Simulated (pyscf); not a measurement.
H₃Si–Cl (SMILES [SiH3]Cl) + Cl–BH–Cl (SMILES ClBCl) → Cl–B(Cl)–Cl (SMILES ClB(Cl)Cl) + SiH₄ (SMILES [SiH4]), a four-centre exchange (singlet surface; Cl–Si, B–H broken, B–Cl, H–Si formed). Structures and frequencies: ωB97X-D3(BJ)/def2-SVP in PySCF. Energies in kcal/mol from the separated reactants.

Small-basis levels: PySCF, no dispersion term, spherical d functions. 

Problem. Quick B3LYP/6-31G* single points give ΔE‡ = 34.7 kcal/mol and ΔE = +3.0 kcal/mol. What does ωB97M-D3(BJ)/def2-TZVP give, and how far is the quick result from it?

Solution. ωB97M-D3(BJ)/def2-TZVP gives ΔE‡ = 26.2 kcal/mol and ΔE = +4.2 kcal/mol. B3LYP/6-31G* lies 8.4 kcal/mol over it in the barrier and 1.2 kcal/mol under it in the reaction energy, so on this step it does not hold to within 3.0 kcal/mol. ωB97M-D3(BJ)/def2-TZVP has limits of its own. This is the saddle that the search found; another between the same sides may lie lower.
